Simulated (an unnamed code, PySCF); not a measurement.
Process, species as SMILES: CCC [propane] → [CH2]C + [CH3] (CH3) (the C-C bond at the site shown breaks; other sites are not compared here)
Geometries: B3LYP-D3(BJ)/def2-TZVP minima from the unnamed code.

Property: bond dissociation energy (enthalpy at 298 K, with B3LYP-D3(BJ) rigid-rotor harmonic-oscillator terms from PySCF), in kcal/mol. Cores are frozen in the correlated levels unless marked. Open shells are spin-unrestricted. No spin-orbit coupling. Non-relativistic. CBS marks a two-point X^-3 extrapolation of the correlation energy; Hartree-Fock from the larger set. The bracket is a focal-point correction in the basis named.

From measured enthalpies of formation at 298 K: 88.9 kcal/mol (CCC -24.9, ATcT 1.112; [CH2]C 28.9, G2/97 table; [CH3] (CH3) 35.0, ATcT 1.112). It holds spin-orbit effects, which the calculations lack, and core correlation, which the frozen-core levels lack. This is an older compilation, not checked against later work.

```json
[
 {"level": "HF/cc-pwCVTZ", "program": "unnamed code", "bond dissociation energy (kcal/mol)": "57.5", "error against measurement": "-31.4"},
 {"level": "PBE-D3(BJ)/def2-TZVPD", "program": "unnamed code + dftd3", "bond dissociation energy (kcal/mol)": "87.9", "error against measurement": "-1.0"},
 {"level": "B97M-V/def2-TZVPD", "program": "unnamed code", "bond dissociation energy (kcal/mol)": "86.4", "error against measurement": "-2.5"},
 {"level": "B3LYP/def2-TZVPD", "program": "unnamed code", "bond dissociation energy (kcal/mol)": "81.6", "error against measurement": "-7.3"},
 {"level": "PBE0-D4/def2-TZVPD", "program": "unnamed code + dftd4", "bond dissociation energy (kcal/mol)": "86.6", "error against measurement": "-2.3"},
 {"level": "CAM-B3LYP/def2-TZVPD", "program": "unnamed code", "bond dissociation energy (kcal/mol)": "84.2", "error against measurement": "-4.7"},
 {"level": "wB97X-V/def2-TZVPD", "program": "unnamed code", "bond dissociation energy (kcal/mol)": "89.7", "error against measurement": "0.8"},
 {"level": "CCSD/6-31G", "program": "unnamed code", "bond dissociation energy (kcal/mol)": "77.6", "error against measurement": "-11.3"},
 {"level": "CCSD(T)/6-31G", "program": "unnamed code", "bond dissociation energy (kcal/mol)": "78.9", "error against measurement": "-10.0"},
 {"level": "RI-MP2/CBS(cc-pVTZ,cc-pVQZ)+[CCSD(T)-MP2]/cc-pVTZ", "program": "unnamed code", "bond dissociation energy (kcal/mol)": "89.5", "error against measurement": "0.6"}
]
```
